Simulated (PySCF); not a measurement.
## Does the structure fit the spectrum?

A compound C3H3NO gives the data below (simulated from a calculation) and was assigned the structure `c1cocn1`.

$^{13}$C{$^{1}$H} NMR (computed): δ 164.3 (CH), 154.8 (CH), 108.1 (CH).

$^{1}$H NMR (400 MHz, computed): δ 8.56 (m, 1H), 8.34 (m, 1H), 6.44 (m, 1H).

[PySCF 2.14: B97-2/pcSseg-2 with gauge-including orbitals; coordinates at the PBE0-D3(BJ)/def2-TZVP level; one conformer; relativity neglected; isolated molecule]

Shifts are taken against calculated references (same method and geometry level): $^{1}$H (31.64 ppm), $^{13}$C (185.38 ppm) against TMS.

**Question.** Compare with the shifts computed for the proposed structure, pairing carbons in order of shift.

**Answer.** Atom-mapped SMILES (the numbers label the heavy atoms): `[cH:1]1[cH:2][o:3][cH:4][n:5]1` (H(Xn): hydrogen on atom n).

```
atom  computed for proposal  given list  difference
  C4                  157.2       164.3        -7.1
  C2                  144.7       154.8       -10.1
  C1                  135.1       108.1       +27.0
```

The rms difference is 17.1 ppm and the largest +27.0 ppm at C1 (aromatic CH next to a ring nitrogen). The proposal doesn't fit.

**Question.** Which isomer fits?

**Answer.** Isoxazole.

- Carbon types of the structure: 3 × CH, which accounts for all hydrogens.
- δC 164.3: aromatic CH next to the ring oxygen.
- δC 154.8: aromatic CH next to a ring nitrogen; the adjacent pyridine-type nitrogen withdraws density from it.
- δC 108.1: aromatic CH.
- δH 8.56: hydrogen on an aromatic CH next to the ring oxygen; it sits in the deshielding region of the aromatic ring current.

Other isomers checked: CC(=O)C#N (rms 48.2 ppm).

The data come from this structure; uniqueness wasn't tested.

Shifts are as computed. Against solution values, carbons near 30 ppm lie about +3 ppm off and those near 130 ppm about +7 ppm. Of 1211 compounds with measured shifts, 218 miss one by over three times the rms of a fit or turn the order of signals round; such compounds aren't used in these exercises. No couplings were computed; multiplicities are counted from neighbouring protons, with m where these are inequivalent, close in shift, in a saturated or five-membered ring or joined by F or P, and br s for small geminal =CH2 splittings.

Timing: 3 timed runs behind this (B97-2/pcSseg-2 NMR shielding; inputs of 8 atoms) took 13 to 26 s of wall time each, on one thread of various AMD EPYC and Arm Neoverse processors. The hosts were shared with other jobs, which can slow a run.
